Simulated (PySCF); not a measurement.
A molecule has these computed properties:

* **highest occupied level (PBE/def2-TZVPD, PySCF; gas phase, geometry B3LYP-D3(BJ)/def2-TZVP)**: -15.76 eV
* **orbital gap (PBE0/def2-TZVPD, PySCF; gas phase, geometry B3LYP-D3(BJ)/def2-TZVP)**: 8.72 eV
* **mean static polarisability (PBE0/def2-TZVPD, PySCF; gas phase, geometry B3LYP-D3(BJ)/def2-TZVP)**: 26.0 bohr³
* **mean static polarisability (PBE/def2-TZVPD, PySCF; gas phase, geometry B3LYP-D3(BJ)/def2-TZVP)**: 26.9 bohr³
* **orbital gap (PBE/def2-TZVPD, PySCF; gas phase, geometry B3LYP-D3(BJ)/def2-TZVP)**: 5.86 eV
* **highest occupied level (PBE0/def2-TZVPD, PySCF; gas phase, geometry B3LYP-D3(BJ)/def2-TZVP)**: -17.45 eV

Q: Identify it.
(A) NO+ (SMILES N#[O+])
(B) C2H5O+ (SMILES CC=[OH+])
(C) CH2NO+ (SMILES N=C=[OH+])
(D) CH3+ (SMILES [CH3+])

A: B, C2H5O+ (SMILES CC=[OH+]). The others differ: CH2NO+ (SMILES N=C=[OH+]) has mean static polarisability 19.3 bohr³ (PBE/def2-TZVPD, PySCF) and mean static polarisability 18.7 bohr³ (PBE0/def2-TZVPD, PySCF); CH3+ (SMILES [CH3+]) has mean static polarisability 9.05 bohr³ (PBE/def2-TZVPD, PySCF; gas phase, geometry B3LYP-D3(BJ)/def2-TZVPD) and highest occupied level -19.99 eV (PBE/def2-TZVPD, PySCF; gas phase, geometry B3LYP-D3(BJ)/def2-TZVPD); NO+ (SMILES N#[O+]) has mean static polarisability 7.04 bohr³ (PBE/def2-TZVPD, PySCF; gas phase, geometry PBE-D3(BJ)/def2-TZVPD) and highest occupied level -23.10 eV (PBE/def2-TZVPD, PySCF; gas phase, geometry PBE-D3(BJ)/def2-TZVPD).
